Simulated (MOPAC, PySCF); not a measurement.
One group Y is varied and pulled off as a radical: Y-Sn(OCH3)3. Gas-phase values, no solvent. Each species was relaxed from one start; no search for lower structures was made at this level. In the def2 sets, heavy atoms carry core potentials. Strings in code marks are SMILES.

Quantity: electronic energy of homolysis of the metal–ligand bond (relaxed doublet parts, no counterpoise, zero-point or spin–orbit term), in kcal/mol. Semi-empirical values (MOPAC) are differences of heats of formation. In def2-SVP and cc-pVDZ the basis set superposition error makes bonds too strong.

Level 1: PBE0-D3(BJ)/def2-SVP (PySCF)
Level 2: AM1 // PBE0-D3(BJ)/def2-SVP (MOPAC)
Level 3: PM6 // PBE0-D3(BJ)/def2-SVP (MOPAC)
Level 4: PM7 // PBE0-D3(BJ)/def2-SVP (MOPAC)

| species | level 1 | level 2 | level 3 | level 4 |
|---|---|---|---|---|
| tert-butyl: `C[O][Sn]([O]C)([O]C)[C](C)(C)C` | 56.7 | 18.6 | 36.1 | 13.7 |
| 2,2,2-trifluoroethyl: `C[O][Sn]([CH2]C(F)(F)F)([O]C)[O]C` | 66.8 | 30.8 | 53.3 | 42.2 |
| isopropyl: `C[O][Sn]([O]C)([O]C)[CH](C)C` | 59.3 | 26.5 | 39.3 | 21.0 |
| methyl: `[O]([Sn]([O]C)([O]C)[CH3])C` | 67.7 | 45.9 | 54.0 | 42.2 |
| trifluoromethyl: `C[O][Sn]([O]C)([C](F)(F)F)[O]C` | 55.6 | 11.1 | 55.2 | 48.0 |
| ethyl: `C[CH2][Sn]([O]C)([O]C)[O]C` | 62.9 | 35.7 | 45.2 | 30.5 |
| cyclopentyl: `C[O][Sn]([O]C)([O]C)[CH]1CCCC1` | 58.7 | 23.4 | 38.3 | 19.7 |
| but-3-enyl: `C=CC[CH2][Sn]([O]C)([O]C)[O]C` | 65.8 | 33.4 | 46.6 | 30.5 |
